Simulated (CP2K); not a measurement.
**C3H8 (propane) at GFN1-xTB**

Aim: the energy change on altering one bond length of C3H8 (propane) at GFN1-xTB, from 2 runs. 

The results are computed with CP2K 2026.2.

1 further run of the same task is left out (it didn't finish).

## Step 1: The system as given

The species is C3H8 (11 atoms), meant as a singlet with charge 0. SMILES: `CCC`. The coordinates come from a PBE0-D4/def2-TZVP relaxation.

Bond lengths: C1–C2 1.519 Å, C2–C3 1.519 Å, C1–H4 1.094 Å, C1–H5 1.094 Å, C1–H6 1.093 Å, C2–H7 1.095 Å, C2–H8 1.095 Å, C3–H9 1.093 Å, C3–H10 1.094 Å, C3–H11 1.094 Å. Some angles: C1–C2–C3 112.7°, C1–C2–H7 109.5°, C1–C2–H8 109.5°, C3–C2–H7 109.5°, C3–C2–H8 109.5°, C2–C1–H4 111.1°, C2–C1–H5 111.1°, C2–C1–H6 111.7°, C2–C3–H9 111.7°, C2–C3–H10 111.0°.

## Step 2: The energy at GFN1-xTB

molecule.xyz reads:

```xyz
11

C     -0.832500     0.724300    -0.658500
C     -0.124000     0.185100     0.572600
C      0.924300    -0.861400     0.234500
H     -1.340400    -0.077400    -1.202300
H     -0.122300     1.189000    -1.348600
H     -1.581700     1.475200    -0.396800
H      0.347000     1.012100     1.114700
H     -0.861000    -0.244700     1.259400
H      1.423000    -1.237800     1.130800
H      1.692700    -0.448800    -0.425700
H      0.475000    -1.715700    -0.280200
```

qs.inp reads:

```
&FORCE_EVAL
 METHOD QS
 &DFT
  ! Quickstep
  &QS
   METHOD XTB
   EPS_DEFAULT 1.0E-10
   &XTB
    GFN_TYPE TBLITE
    &TBLITE
     METHOD GFN1
    &END
    CHECK_ATOMIC_CHARGES F
   &END
  &END
  ! isolated system
  &POISSON
   PERIODIC NONE
   POISSON_SOLVER ANALYTIC
  &END
  ! self-consistent field
  &SCF
   SCF_GUESS ATOMIC
   EPS_SCF 1.0E-07
   MAX_SCF 150
   ADDED_MOS 4
   &DIAGONALIZATION
    ALGORITHM STANDARD
   &END
   &MIXING
    METHOD DIRECT_P_MIXING
    ALPHA 0.4
   &END
   &SMEAR ON
    METHOD FERMI_DIRAC
    ELECTRONIC_TEMPERATURE [K] 300
   &END
  &END
  ! extra output
  &PRINT
   &MOMENTS
    PERIODIC F
    REFERENCE COM
    MAX_MOMENT 1
   &END
   &MO ON
    ENERGIES T
    OCCUPATION_NUMBERS T
    NDIGITS 6
    &EACH
     QS_SCF 0
    &END
    ADD_LAST NUMERIC
   &END
   &HIRSHFELD OFF
   &END
  &END
 &END
 &SUBSYS
  ! box in angstrom
  &CELL
   ABC 11.3 11.2 10.6
   PERIODIC NONE
  &END
  &TOPOLOGY
   COORD_FILE_NAME molecule.xyz
   COORD_FILE_FORMAT XYZ
   &CENTER_COORDINATES
   &END
  &END
 &END
&END

&GLOBAL
 PROJECT qs
 RUN_TYPE ENERGY
 PRINT_LEVEL MEDIUM
&END
```

The run is started by

```bash
$ OMP_NUM_THREADS=1 cp2k.psmp -i qs.inp > qs.out 2>&1
```

Standard output, shortened:

```text
CP2K| version string:                                       CP2K version 2026.2
[...]
 GLOBAL| Method name                                                        CP2K
[...]
 GLOBAL| Run type                                                         ENERGY
[...]
                             - Atoms:                                         11
[...]
                             - Spherical basis functions:                     28
[...]
 Number of electrons:                                                         20
[...]
  *** SCF run converged in     8 steps ***
[...]
  Fermi energy:                                                -0.15834362003107
[...]
 TB_DIPOLE| Moment [Debye]         -0.00231514       0.00339816       0.01032936
 TB_DIPOLE| Derivative [a.u.]       0.00000000       0.00000000       0.00000000
[...]
 ENERGY| Total FORCE_EVAL ( QS ) energy [hartree]            -10.667740201064946
[...]
```

It took 0.98 s on 1 thread of Intel Xeon Platinum 8259CL at 2.50GHz (Skylake/Cascade Lake), shared host; peak memory 0.19 GiB.

## Step 3: The distorted shape, same level

molecule.xyz reads:

```xyz
11

C     -0.233118     0.123558    -0.867868
C      0.475382    -0.415642     0.363232
C      1.523682    -1.462142     0.025132
H     -0.741018    -0.678142    -1.411668
H      0.477082     0.588258    -1.557968
H     -1.581700     1.475200    -0.396800
H      0.946382     0.411358     0.905332
H     -0.261618    -0.845442     1.050032
H      2.022382    -1.838542     0.921432
H      2.292082    -1.049542    -0.635068
H      1.074382    -2.316442    -0.489568
```

mol.inp reads:

```
&GLOBAL
 PROJECT mol
 RUN_TYPE ENERGY
 PRINT_LEVEL MEDIUM
&END

&FORCE_EVAL
 METHOD Quickstep
 &DFT
  CHARGE 0
  MULTIPLICITY 1
  &QS
   METHOD XTB
   EPS_DEFAULT 1.0E-10
   &XTB
    GFN_TYPE TBLITE
    &TBLITE
     METHOD GFN1
    &END
    CHECK_ATOMIC_CHARGES F
   &END
  &END
  &POISSON
   PERIODIC NONE
   POISSON_SOLVER ANALYTIC
  &END
  # self-consistent field
  &SCF
   SCF_GUESS ATOMIC
   EPS_SCF 1.0E-07
   MAX_SCF 150
   ADDED_MOS 4
   &DIAGONALIZATION
    ALGORITHM STANDARD
   &END
   &MIXING
    METHOD DIRECT_P_MIXING
    ALPHA 0.4
   &END
   &SMEAR ON
    METHOD FERMI_DIRAC
    ELECTRONIC_TEMPERATURE [K] 300
   &END
  &END
  &PRINT
   &MOMENTS
    PERIODIC F
    REFERENCE COM
    MAX_MOMENT 1
   &END
   &MO ON
    ENERGIES T
    OCCUPATION_NUMBERS T
    NDIGITS 6
    &EACH
     QS_SCF 0
    &END
    ADD_LAST NUMERIC
   &END
   &HIRSHFELD OFF
   &END
  &END
 &END
 &SUBSYS
  &CELL
   ABC [angstrom] 11.9 11.8 10.6
   PERIODIC NONE
  &END
  &TOPOLOGY
   COORD_FILE_NAME molecule.xyz
   COORD_FILE_FORMAT XYZ
   &CENTER_COORDINATES
   &END
  &END
 &END
&END
```

The run is started by

```bash
$ OMP_NUM_THREADS=1 cp2k.psmp -i mol.inp > mol.out 2>&1
```

Standard output, shortened:

```text
CP2K| version string:                                       CP2K version 2026.2
[...]
 GLOBAL| Method name                                                        CP2K
[...]
 GLOBAL| Run type                                                         ENERGY
[...]
                             - Atoms:                                         11
[...]
                             - Spherical basis functions:                     28
[...]
 Number of electrons:                                                         20
[...]
  *** SCF run converged in    12 steps ***
[...]
  Fermi energy:                                                -0.33499369076409
[...]
 TB_DIPOLE| Moment [Debye]          0.53228696      -0.50780420       0.03568687
 TB_DIPOLE| Derivative [a.u.]       0.00000000       0.00000000       0.00000000
[...]
 ENERGY| Total FORCE_EVAL ( QS ) energy [hartree]            -10.539672746201832
[...]
```

It took 0.98 s on 1 thread of Intel Xeon Platinum 8259CL at 2.50GHz (Skylake/Cascade Lake), shared host; peak memory 0.19 GiB.

## Step 4: Summary of results

At GFN1-xTB:

| quantity | value |
| --- | --- |
| first shape: total energy | -10.66774 Eh |
| first shape: dipole moment (from atomic charges alone) | 0.01 D |
| first shape: HOMO energy | -12.75 eV |
| first shape: LUMO energy | -3.41 eV |
| first shape: HOMO–LUMO gap | 9.34 eV |
| distorted shape: total energy | -10.53967 Eh |
| distorted shape: dipole moment (from atomic charges alone) | 0.74 D |
| distorted shape: HOMO energy | -11.83 eV |
| distorted shape: LUMO energy | -8.22 eV |
| distorted shape: HOMO–LUMO gap | 3.61 eV |
| energy change with the C1–H6 bond stretched from 1.093 to 1.967 Å | 3.485 eV |

In words: One bond (distorted shape) is far stretched, which a spin-restricted single reference describes badly. With the C1–H6 bond stretched from 1.093 to 1.967 Å the energy rises by 3.48 eV (80 kcal/mol). The first shape isn't relaxed at this level, so the change isn't measured from a minimum. A restricted reference can't describe the breaking bond well at this length. The dipole (distorted shape) comes from point charges on the atoms alone, without atomic dipoles, so it is partial.
